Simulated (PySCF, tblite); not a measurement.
# C₈H₆F₃+: Lewis adducts, part 3 of 4

tblite 0.8.0 and PySCF 2.14.0. Atoms count from 0. Earlier steps stand in the parts before.

## Step 23: Single point (C₉H₉F₃): wB97X-D3(BJ)/ma-def2-SVP in dichloromethane

Geometry: PBE0-D3(BJ)/def2-SVP.

Job settings and geometry (Å):

```
{"job": {"kind": "sp", "xc": "wB97X", "basis": "ma-def2-SVP", "d3": "d3bj", "grid": 2, "solvent": "dichloromethane"}, "charge": 0, "multiplicity": 1}
C      2.553368    -1.076924     0.083907
C      1.315699    -0.225184    -0.004316
C      1.400308     1.146855    -0.269971
C      0.253963     1.927080    -0.397342
C     -1.005630     1.348321    -0.265785
C     -1.103406    -0.017538    -0.004288
C     -2.450917    -0.675783     0.098782
F     -2.802136    -1.259367    -1.054699
F     -3.413459     0.198837     0.404184
F     -2.464278    -1.631309     1.033712
C      0.047028    -0.795068     0.128341
H      3.387534    -0.467383     0.467100
H      2.391824    -1.880956     0.820046
H      2.385332     1.611258    -0.371306
H      0.341604     2.997779    -0.595233
H     -1.910169     1.951954    -0.354601
H     -0.047433    -1.861483     0.348848
C      2.939538    -1.685175    -1.262136
H      3.846765    -2.302152    -1.174314
H      2.131789    -2.322182    -1.654293
H      3.132308    -0.900453    -2.009781
```

What it wrote:

```text
final grid: 184032 points
cycle   1  E = -647.6740838405  dE = -3.997e-04  |g| = 1.104e-02  |ddm| = 7.519e-01
cycle   2  E = -647.6741227252  dE = -3.888e-05  |g| = 6.594e-03  |ddm| = 1.932e-01
cycle   3  E = -647.6741347007  dE = -1.198e-05  |g| = 1.992e-03  |ddm| = 2.916e-02
cycle   4  E = -647.6741365508  dE = -1.850e-06  |g| = 7.017e-04  |ddm| = 2.924e-02
cycle   5  E = -647.6741367312  dE = -1.804e-07  |g| = 1.646e-04  |ddm| = 4.242e-03
cycle   6  E = -647.6741367444  dE = -1.316e-08  |g| = 6.994e-05  |ddm| = 1.132e-03
cycle   7  E = -647.6741367469  dE = -2.494e-09  |g| = 2.700e-05  |ddm| = 6.118e-04
converged SCF energy = -647.6741367469
```

Wall time 31 s (1 thread of Arm Neoverse V1, shared host); peak memory 1.6 GiB.

## Step 24: Single point (CH₃−): wB97X-D3(BJ)/ma-def2-SVP in dichloromethane

Geometry: PBE0-D3(BJ)/def2-SVP.

Job settings and geometry (Å):

```
{"job": {"kind": "sp", "xc": "wB97X", "basis": "ma-def2-SVP", "d3": "d3bj", "grid": 2, "solvent": "dichloromethane"}, "charge": -1, "multiplicity": 1}
C      0.012388     0.009096     0.389627
H      0.983553     0.201593    -0.166310
H     -0.313105    -0.950109    -0.123410
H     -0.662452     0.749003    -0.145526
```

What it wrote:

```text
final grid: 27328 points
cycle   1  E = -39.9300162083  dE = -2.467e-03  |g| = 3.650e-02  |ddm| = 2.345e-01
cycle   2  E = -39.9303617581  dE = -3.455e-04  |g| = 2.581e-02  |ddm| = 8.338e-02
cycle   3  E = -39.9305906398  dE = -2.289e-04  |g| = 5.341e-03  |ddm| = 2.893e-02
cycle   4  E = -39.9306351016  dE = -4.446e-05  |g| = 1.413e-03  |ddm| = 3.161e-02
cycle   5  E = -39.9306405577  dE = -5.456e-06  |g| = 2.960e-04  |ddm| = 1.275e-02
cycle   6  E = -39.9306407326  dE = -1.749e-07  |g| = 5.141e-05  |ddm| = 2.507e-03
cycle   7  E = -39.9306407365  dE = -3.866e-09  |g| = 1.233e-05  |ddm| = 3.019e-04
converged SCF energy = -39.9306407365
```

Wall time 0.3 s (1 thread of Arm Neoverse V1, shared host).

## Step 25: Optimising the geometry with GFN2-xTB

This step treats C₈H₈F₃O+, `[OH2+]Cc1cccc(C(F)(F)F)c1`.

Job settings and geometry (Å):

```
{"job": {"kind": "relax", "xc": "GFN2-xTB", "basis": "xTB"}, "charge": 1, "multiplicity": 1}
C      2.499200    -1.094700     0.364500
C      1.365400    -0.306200     0.107300
C      1.539800     1.055900    -0.250400
C      0.401300     1.844100    -0.510100
C     -0.872900     1.247400    -0.345100
C     -1.053200    -0.100700     0.003000
C     -2.442900    -0.672200     0.090300
F     -2.868300    -0.979400    -1.107200
F     -3.262100     0.205200     0.630800
F     -2.454800    -1.777200     0.853900
C      0.053600    -0.883000     0.255200
H      3.486200    -0.687400     0.270800
H      2.378600    -2.136900     0.681800
H      2.532400     1.486100    -0.360000
H      0.488000     2.895900    -0.775000
H     -1.764100     1.867300    -0.514700
H     -0.055000    -1.917300     0.565200
O      2.674000    -1.405200    -1.047600
H      2.023500    -1.684800    -1.679000
H      3.498400    -1.344300    -1.551200
```

What it wrote:

```text
step      E/eV     max force
  0   -1058.87838    5.602
  1   -1059.70870    2.680
  2   -1060.21018    1.835
  3   -1060.46824    1.249
  4   -1060.54568    0.876
  5   -1060.62229    0.861
  6   -1060.66719    0.929
  7   -1060.74013    0.728
  8   -1060.78675    0.623
  9   -1060.82966    0.393
 10   -1060.84406    0.269
 11   -1060.85468    0.183
 12   -1060.85963    0.193
 13   -1060.86408    0.229
 14   -1060.86727    0.182
 15   -1060.87012    0.116
 16   -1060.87212    0.113
 17   -1060.87359    0.111
 18   -1060.87494    0.105
 19   -1060.87642    0.104
 20   -1060.87808    0.116
 21   -1060.88017    0.124
 22   -1060.88311    0.144
 23   -1060.88746    0.181
 24   -1060.89340    0.171
 25   -1060.89992    0.210
 26   -1060.90535    0.203
 27   -1060.90956    0.193
 28   -1060.91374    0.152
 29   -1060.91661    0.213
 30   -1060.91950    0.144
 31   -1060.92174    0.108
 32   -1060.92438    0.193
 33   -1060.92619    0.133
 34   -1060.92858    0.134
 35   -1060.93072    0.114
 36   -1060.93144    0.087
 37   -1060.93223    0.074
 38   -1060.93306    0.070
 39   -1060.93396    0.060
 40   -1060.93487    0.063
 41   -1060.93599    0.077
 42   -1060.93685    0.065
 43   -1060.93763    0.065
 44   -1060.93847    0.072
 45   -1060.93951    0.086
 46   -1060.94050    0.085
 47   -1060.94099    0.136
 48   -1060.94157    0.052
 49   -1060.94190    0.046
 50   -1060.94240    0.050
 51   -1060.94279    0.057
 52   -1060.94342    0.070
 53   -1060.94400    0.065
 54   -1060.94458    0.060
 55   -1060.94504    0.063
 56   -1060.94539    0.045
 57   -1060.94558    0.030
 58   -1060.94572    0.032
 59   -1060.94587    0.050
 60   -1060.94603    0.047
 61   -1060.94617    0.039
 62   -1060.94629    0.025
 63   -1060.94641    0.030
 64   -1060.94656    0.048
 65   -1060.94671    0.043
 66   -1060.94683    0.024
 67   -1060.94691    0.023
 68   -1060.94699    0.032
 69   -1060.94711    0.042
 70   -1060.94727    0.037
 71   -1060.94740    0.025
 72   -1060.94750    0.024
 73   -1060.94756    0.023
 74   -1060.94761    0.026
 75   -1060.94766    0.019
 76   -1060.94769    0.018
 77   -1060.94774    0.017
 78   -1060.94778    0.018
 79   -1060.94783    0.016
 80   -1060.94787    0.017
 81   -1060.94791    0.018
 82   -1060.94795    0.016
 83   -1060.94800    0.018
 84   -1060.94806    0.016
 85   -1060.94812    0.018
 86   -1060.94817    0.019
 87   -1060.94822    0.017
 88   -1060.94828    0.024
 89   -1060.94835    0.028
 90   -1060.94844    0.030
 91   -1060.94856    0.029
 92   -1060.94872    0.032
 93   -1060.94891    0.031
 94   -1060.94911    0.032
 95   -1060.94930    0.034
 96   -1060.94951    0.039
 97   -1060.94978    0.045
 98   -1060.95009    0.041
 99   -1060.95042    0.032
100   -1060.95073    0.033
101   -1060.95103    0.041
102   -1060.95122    0.072
103   -1060.95154    0.096
104   -1060.95185    0.072
105   -1060.95248    0.045
106   -1060.95276    0.043
107   -1060.95326    0.050
108   -1060.95367    0.047
109   -1060.95398    0.055
110   -1060.95435    0.037
111   -1060.95464    0.039
112   -1060.95489    0.051
113   -1060.95502    0.031
114   -1060.95524    0.034
115   -1060.95553    0.055
116   -1060.95580    0.057
117   -1060.95606    0.037
118   -1060.95623    0.030
119   -1060.95633    0.028
120   -1060.95641    0.028
121   -1060.95651    0.027
122   -1060.95665    0.029
123   -1060.95688    0.033
124   -1060.95721    0.038
125   -1060.95752    0.032
126   -1060.95769    0.035
127   -1060.95781    0.020
128   -1060.95788    0.016
129   -1060.95793    0.020
130   -1060.95796    0.016
131   -1060.95799    0.009
```

Step by step: (not every step is listed)

| step | energy from step 0 (eV) | largest force (eV/Å) |
| --- | --- | --- |
| 0 | 0.0000 | 5.6021 |
| 1 | -0.8303 | 2.6801 |
| 2 | -1.3318 | 1.8346 |
| 3 | -1.5899 | 1.2495 |
| 4 | -1.6673 | 0.8758 |
| 5 | -1.7439 | 0.8613 |
| 6 | -1.7888 | 0.9293 |
| 7 | -1.8617 | 0.7284 |
| 8 | -1.9084 | 0.6228 |
| 19 | -1.9980 | 0.1042 |
| 30 | -2.0411 | 0.1441 |
| 41 | -2.0576 | 0.0765 |
| 52 | -2.0650 | 0.0696 |
| 63 | -2.0680 | 0.0304 |
| 74 | -2.0692 | 0.0258 |
| 85 | -2.0697 | 0.0179 |
| 96 | -2.0711 | 0.0389 |
| 107 | -2.0749 | 0.0503 |
| 118 | -2.0778 | 0.0296 |
| 126 | -2.0793 | 0.0348 |
| 127 | -2.0794 | 0.0203 |
| 128 | -2.0795 | 0.0162 |
| 129 | -2.0795 | 0.0197 |
| 130 | -2.0796 | 0.0155 |
| 131 | -2.0796 | 0.0095 |

Close pairs (by a distance rule), those that changed most:

| bond | before (Å) | after (Å) | change (Å) |
| --- | --- | --- | --- |
| C0–C1 | 1.405 | 1.496 | +0.092 |
| C1–C10 | 1.441 | 1.391 | -0.049 |
| C6–F7 | 1.307 | 1.349 | +0.042 |
| C0–O17 | 1.456 | 1.494 | +0.038 |
| O17–H18 | 0.949 | 0.984 | +0.035 |
| C3–C4 | 1.417 | 1.386 | -0.031 |
| C1–C2 | 1.419 | 1.392 | -0.027 |
| C2–C3 | 1.409 | 1.385 | -0.024 |

The end geometry stands in the next job.

## Step 26: Harmonic vibrations with GFN2-xTB

Job settings and geometry (Å):

```
{"job": {"kind": "ir", "xc": "GFN2-xTB", "basis": "xTB"}, "charge": 1, "multiplicity": 1}
C      2.599386    -1.081903     0.081477
C      1.388631    -0.206286     0.000718
C      1.501220     1.172778    -0.148582
C      0.364102     1.959199    -0.226810
C     -0.894031     1.379784    -0.179402
C     -1.003446     0.003758    -0.037851
C     -2.345685    -0.688264    -0.016618
F     -2.490460    -1.442671    -1.125790
F     -3.370296     0.151806     0.033378
F     -2.445389    -1.528447     1.022102
C      0.127993    -0.792285     0.059798
H      3.525806    -0.509928     0.137276
H      2.552322    -1.778112     0.921562
H      2.475992     1.634725    -0.185173
H      0.457111     3.028270    -0.328716
H     -1.782442     1.987988    -0.244906
H      0.008010    -1.857289     0.205712
O      2.725655    -1.952422    -1.126426
H      1.893818    -2.467068    -1.234094
H      2.878686    -1.401130    -1.924866
```

What it wrote:

```text
mode    cm-1     km/mol
  1      14.3      1.56
  2      36.6     11.38
  3      99.5      7.14
  4     128.1     12.27
  5     153.4      0.74
  6     206.0     66.64
  7     272.8     23.21
  8     295.3      8.37
  9     318.8      8.35
 10     335.1      2.72
 11     389.3      9.51
 12     421.6      1.08
 13     464.7     12.38
 14     519.3     11.78
 15     535.6      7.04
 16     605.0     25.03
 17     617.7      5.13
 18     673.3     13.27
 19     707.6     22.36
 20     795.2     89.83
 21     820.5    106.24
 22     838.3     21.11
 23     872.7     73.21
 24     884.0      1.79
 25     917.2      2.82
 26     938.2      8.30
 27     947.4    312.75
 28     989.6     25.97
 29     991.3      4.80
 30    1033.8    281.80
 31    1069.4    151.82
 32    1120.8    139.88
 33    1136.2     51.24
 34    1172.5     31.85
 35    1184.9     32.98
 36    1187.8     78.92
 37    1249.4     57.11
 38    1264.8     27.45
 39    1275.8     51.64
 40    1329.4      2.85
 41    1387.5    151.75
 42    1422.2     14.51
 43    1428.1      6.46
 44    1463.1      2.16
 45    1583.6      0.73
 46    1589.8      7.02
 47    3014.7      5.10
 48    3038.4      2.50
 49    3071.1      3.69
 50    3096.6      3.32
 51    3111.5      1.73
 52    3121.5      1.10
 53    3215.2    132.88
 54    3250.5    113.77
ZPE 374.474  H(298)-E 407.095  G(298)-E 276.379 kJ/mol  S 438.42 J/(mol K)
```

Which atoms move in the most intense modes:

| cm⁻¹ | km/mol | atoms |
| --- | --- | --- |
| 820 | 106.2 | C0 37 %, O17 21 % |
| 947 | 312.8 | H19 24 %, H18 21 %, O17 14 % |
| 1034 | 281.8 | C6 71 %, F7 18 % |
| 1069 | 151.8 | C6 47 %, F9 16 % |
| 1121 | 139.9 | C6 39 %, F8 14 %, H15 12 % |
| 1388 | 151.8 | H18 42 %, H19 41 % |
| 3215 | 132.9 | H18 92 % |
| 3250 | 113.8 | H19 93 % |

## Step 27: Geometry optimisation at PBE0-D3(BJ)/def2-SVP

This step treats C₈H₈F₃O+, `[OH2+]Cc1cccc(C(F)(F)F)c1`.

Settings changed since step 26:

```diff
@@ -1,2 +1,2 @@
-{"job": {"kind": "ir", "xc": "GFN2-xTB", "basis": "xTB"}, "charge": 1, "multiplicity": 1}
+{"job": {"xc": "PBE0", "basis": "def2-SVP", "d3": "d3bj", "grid": 1, "kind": "geom"}, "charge": 1, "multiplicity": 1}
 C      2.599386    -1.081903     0.081477
```

What it wrote:

```text
step   0  E = -682.91977693  max force = 0.017381
step   1  E = -682.92353537  max force = 0.005689
step   2  E = -682.92386263  max force = 0.002862
step   3  E = -682.92417138  max force = 0.003043
step   4  E = -682.92440659  max force = 0.002881
step   5  E = -682.92451856  max force = 0.002981
step   6  E = -682.92454625  max force = 0.001453
step   7  E = -682.92456598  max force = 0.000933
step   8  E = -682.92456394  max force = 0.001051
step   9  E = -682.92457250  max force = 0.000321
optimisation converged
```

Wall time 4.3 min (1 thread of Arm Neoverse V1, shared host); peak memory 1.1 GiB.

Step by step:

| step | energy from step 0 (eV) | largest force component (eV/Å) |
| --- | --- | --- |
| 0 | 0.0000 | 0.8938 |
| 1 | -0.1023 | 0.2925 |
| 2 | -0.1112 | 0.1472 |
| 3 | -0.1196 | 0.1565 |
| 4 | -0.1260 | 0.1481 |
| 5 | -0.1290 | 0.1533 |
| 6 | -0.1298 | 0.0747 |
| 7 | -0.1303 | 0.0480 |
| 8 | -0.1303 | 0.0540 |
| 9 | -0.1305 | 0.0165 |

Distances of close pairs at the start and the end, largest changes first:

| bond | before (Å) | after (Å) | change (Å) |
| --- | --- | --- | --- |
| C0–O17 | 1.494 | 1.564 | +0.070 |
| C0–C1 | 1.496 | 1.473 | -0.024 |
| C6–F7 | 1.349 | 1.334 | -0.015 |
| C2–H13 | 1.079 | 1.094 | +0.015 |
| C1–C2 | 1.392 | 1.405 | +0.014 |
| C3–H14 | 1.078 | 1.092 | +0.014 |
| C4–H15 | 1.079 | 1.092 | +0.013 |
| C10–H16 | 1.082 | 1.094 | +0.013 |

The end geometry stands in the next job.

| at the end point | value |
| --- | --- |
| point group (found at 0.08 Å tolerance) | C1 |
| rotational constants (GHz, main isotopes) | 1.621, 0.559, 0.467 |

## Step 28: Single point (C8H8F3O+): wB97X-D3(BJ)/ma-def2-SVP

Geometry: PBE0-D3(BJ)/def2-SVP.

Job settings and geometry (Å):

```
{"job": {"kind": "sp", "xc": "wB97X", "basis": "ma-def2-SVP", "d3": "d3bj", "grid": 2}, "charge": 1, "multiplicity": 1}
C      2.535512    -1.162546     0.124690
C      1.355088    -0.287179     0.030131
C      1.508173     1.087999    -0.216581
C      0.386494     1.897985    -0.342470
C     -0.890839     1.346635    -0.226867
C     -1.046192    -0.016375     0.022947
C     -2.419704    -0.640895     0.131969
F     -2.656469    -1.409549    -0.932646
F     -3.370405     0.279356     0.200646
F     -2.496945    -1.414820     1.212877
C      0.071997    -0.834063     0.160865
H      3.475296    -0.664841     0.390684
H      2.402656    -2.077568     0.713714
H      2.507200     1.528305    -0.287618
H      0.501994     2.968547    -0.521820
H     -1.775226     1.980081    -0.318725
H     -0.062785    -1.894716     0.393780
O      2.889128    -1.753300    -1.279615
H      2.148981    -2.274141    -1.650638
H      3.101653    -1.051675    -1.926577
```

What it wrote:

```text
coarse grid: 17992 points
cycle   1  E = -683.5187947036  dE =  2.932e+00  |g| = 9.885e-01  |ddm| = 1.127e+01
cycle   2  E = -683.5802405429  dE = -6.145e-02  |g| = 9.613e-01  |ddm| = 4.529e+00
cycle   3  E = -683.7281281300  dE = -1.479e-01  |g| = 8.860e-02  |ddm| = 2.277e+00
cycle   4  E = -683.7295824708  dE = -1.454e-03  |g| = 3.501e-02  |ddm| = 4.347e-01
cycle   5  E = -683.7298690875  dE = -2.866e-04  |g| = 1.013e-02  |ddm| = 1.298e-01
cycle   6  E = -683.7298961605  dE = -2.707e-05  |g| = 2.793e-03  |ddm| = 3.348e-02
cycle   7  E = -683.7298990093  dE = -2.849e-06  |g| = 9.132e-04  |ddm| = 1.202e-02
final grid: 178664 points
cycle   8  E = -683.8323837756  dE = -4.318e-05  |g| = 6.073e-03  |ddm| = 1.291e-01
cycle   9  E = -683.8323845234  dE = -7.478e-07  |g| = 5.950e-03  |ddm| = 2.324e-02
cycle  10  E = -683.8323903541  dE = -5.831e-06  |g| = 4.227e-04  |ddm| = 9.184e-03
cycle  11  E = -683.8323904055  dE = -5.137e-08  |g| = 1.836e-04  |ddm| = 1.732e-03
cycle  12  E = -683.8323904182  dE = -1.266e-08  |g| = 5.771e-05  |ddm| = 8.547e-04
cycle  13  E = -683.8323904200  dE = -1.857e-09  |g| = 2.896e-05  |ddm| = 2.296e-04
converged SCF energy = -683.8323904200
```

Run time: 34 s. Hardware: 1 thread of Arm Neoverse V1, shared host; peak memory 1.3 GiB.

## Step 29: Single point (H2O): wB97X-D3(BJ)/ma-def2-SVP

Geometry: PBE0-D3(BJ)/def2-SVP.

Job settings and geometry (Å):

```
{"job": {"kind": "sp", "xc": "wB97X", "basis": "ma-def2-SVP", "d3": "d3bj", "grid": 2}, "charge": 0, "multiplicity": 1}
O      0.010306     0.397155    -0.004969
H     -0.743881    -0.196774     0.068602
H      0.756486    -0.205453    -0.088708
```

What it wrote:

```text
coarse grid: 2328 points
cycle   1  E = -76.3157518936  dE = -8.920e-02  |g| = 5.282e-01  |ddm| = 1.340e+00
cycle   2  E = -76.3214874615  dE = -5.736e-03  |g| = 5.270e-01  |ddm| = 6.269e-01
cycle   3  E = -76.3702499165  dE = -4.876e-02  |g| = 2.781e-02  |ddm| = 2.887e-01
cycle   4  E = -76.3703978627  dE = -1.479e-04  |g| = 4.611e-03  |ddm| = 2.564e-02
cycle   5  E = -76.3704055927  dE = -7.730e-06  |g| = 6.801e-04  |ddm| = 1.273e-02
final grid: 21952 points
cycle   6  E = -76.3886716415  dE = -6.939e-06  |g| = 3.138e-03  |ddm| = 8.231e-03
cycle   7  E = -76.3886716621  dE = -2.060e-08  |g| = 3.289e-03  |ddm| = 3.640e-03
cycle   8  E = -76.3886735270  dE = -1.865e-06  |g| = 9.179e-05  |ddm| = 1.727e-03
cycle   9  E = -76.3886735322  dE = -5.153e-09  |g| = 1.499e-05  |ddm| = 2.260e-04
converged SCF energy = -76.3886735322
```

Wall time 0.16 s (1 thread of Arm Neoverse V1, shared host).

## Step 30: Single point (C8H8F3O+): wB97X-D3(BJ)/ma-def2-SVP in dichloromethane

Geometry: PBE0-D3(BJ)/def2-SVP.

Job settings and geometry (Å):

```
{"job": {"kind": "sp", "xc": "wB97X", "basis": "ma-def2-SVP", "d3": "d3bj", "grid": 2, "solvent": "dichloromethane"}, "charge": 1, "multiplicity": 1}
C      2.535512    -1.162546     0.124690
C      1.355088    -0.287179     0.030131
C      1.508173     1.087999    -0.216581
C      0.386494     1.897985    -0.342470
C     -0.890839     1.346635    -0.226867
C     -1.046192    -0.016375     0.022947
C     -2.419704    -0.640895     0.131969
F     -2.656469    -1.409549    -0.932646
F     -3.370405     0.279356     0.200646
F     -2.496945    -1.414820     1.212877
C      0.071997    -0.834063     0.160865
H      3.475296    -0.664841     0.390684
H      2.402656    -2.077568     0.713714
H      2.507200     1.528305    -0.287618
H      0.501994     2.968547    -0.521820
H     -1.775226     1.980081    -0.318725
H     -0.062785    -1.894716     0.393780
O      2.889128    -1.753300    -1.279615
H      2.148981    -2.274141    -1.650638
H      3.101653    -1.051675    -1.926577
```

What it wrote:

```text
final grid: 178664 points
cycle   1  E = -683.9325373515  dE = -4.056e-03  |g| = 4.096e-02  |ddm| = 1.247e+00
cycle   2  E = -683.9329613976  dE = -4.240e-04  |g| = 2.824e-02  |ddm| = 3.858e-01
cycle   3  E = -683.9331999460  dE = -2.385e-04  |g| = 7.655e-03  |ddm| = 6.822e-02
cycle   4  E = -683.9332317236  dE = -3.178e-05  |g| = 1.796e-03  |ddm| = 6.109e-02
cycle   5  E = -683.9332335050  dE = -1.781e-06  |g| = 7.639e-04  |ddm| = 9.903e-03
cycle   6  E = -683.9332337109  dE = -2.059e-07  |g| = 2.450e-04  |ddm| = 3.426e-03
cycle   7  E = -683.9332337419  dE = -3.094e-08  |g| = 8.422e-05  |ddm| = 2.436e-03
cycle   8  E = -683.9332337448  dE = -2.874e-09  |g| = 2.316e-05  |ddm| = 4.278e-04
converged SCF energy = -683.9332337448
```

Run time: 33 s. Hardware: 1 thread of Arm Neoverse V1, shared host; peak memory 1.6 GiB.

## Step 31: Single point (H₂O): wB97X-D3(BJ)/ma-def2-SVP in dichloromethane

Geometry: PBE0-D3(BJ)/def2-SVP.

Job settings and geometry (Å):

```
{"job": {"kind": "sp", "xc": "wB97X", "basis": "ma-def2-SVP", "d3": "d3bj", "grid": 2, "solvent": "dichloromethane"}, "charge": 0, "multiplicity": 1}
O      0.010306     0.397155    -0.004969
H     -0.743881    -0.196774     0.068602
H      0.756486    -0.205453    -0.088708
```

What it wrote:

```text
final grid: 21952 points
cycle   1  E = -76.3982532485  dE = -7.766e-04  |g| = 1.875e-02  |ddm| = 8.058e-02
cycle   2  E = -76.3983191660  dE = -6.592e-05  |g| = 1.585e-02  |ddm| = 2.843e-02
cycle   3  E = -76.3983671935  dE = -4.803e-05  |g| = 2.766e-03  |ddm| = 1.082e-02
cycle   4  E = -76.3983720225  dE = -4.829e-06  |g| = 4.273e-04  |ddm| = 7.311e-03
cycle   5  E = -76.3983721871  dE = -1.646e-07  |g| = 6.533e-05  |ddm| = 1.369e-03
cycle   6  E = -76.3983721904  dE = -3.289e-09  |g| = 8.410e-06  |ddm| = 2.418e-04
converged SCF energy = -76.3983721904
```

Wall time 0.19 s (1 thread of Arm Neoverse V1, shared host).

(Continued in part 4 of 4.)
